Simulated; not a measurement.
# Volume per atom (Å³) in related cells

A. C (graphite, P6₃/mmc)
B. C (diamond, Fd-3m)

Plane-wave PAW calculations with the program, its default PAW set. Each column's cells are at rest at that level. Cells are local rest points, mostly with their start's symmetry.

| cell | PBE+D3(BJ) | r2SCAN+D4 (own geometry) |
|---|---|---|
| A | 8.86 | 8.80 |
| B | 5.63 | 5.61 |

With PBE+D3(BJ) the value of A exceeds that of B by 3.23 Å³. With r2SCAN+D4 (own geometry) the value of A exceeds that of B by 3.19 Å³.
